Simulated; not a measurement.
System: chalcopyrite CdSnP₂. Method: revPBE (plane waves, PAW).

Settings: plane-wave cutoff 520 eV, 8×8×8 k mesh, Fermi–Dirac smearing 0.01 eV, scalar-relativistic PAW data made under PBE.

Results at a series of volumes:

```json
[
 {"V (Å³/atom)": "25.715", "E − E_lowest (meV/atom)": "7.69", "P (GPa)": "2.388"},
 {"V (Å³/atom)": "26.251", "E − E_lowest (meV/atom)": "1.85", "P (GPa)": "1.127"},
 {"V (Å³/atom)": "26.787", "E − E_lowest (meV/atom)": "0.00", "P (GPa)": "0.003"},
 {"V (Å³/atom)": "27.322", "E − E_lowest (meV/atom)": "1.70", "P (GPa)": "-0.998"},
 {"V (Å³/atom)": "27.858", "E − E_lowest (meV/atom)": "6.56", "P (GPa)": "-1.891"}
]
```

Estimate the bulk modulus and its pressure derivative from these points.

V0 = 26.788 Å³/atom, B0 = 53.0 GPa, B′ = 4.7 (fit to the energies at full precision).

Shape and atoms are relaxed at each volume.

Note: the relaxation could not lower the start's symmetry, so the cell can be a saddle point above a distorted one.

Spin–orbit coupling is not included.

Static lattice: no zero-point or thermal effects.

Computing time: very roughly 21 core-minutes.
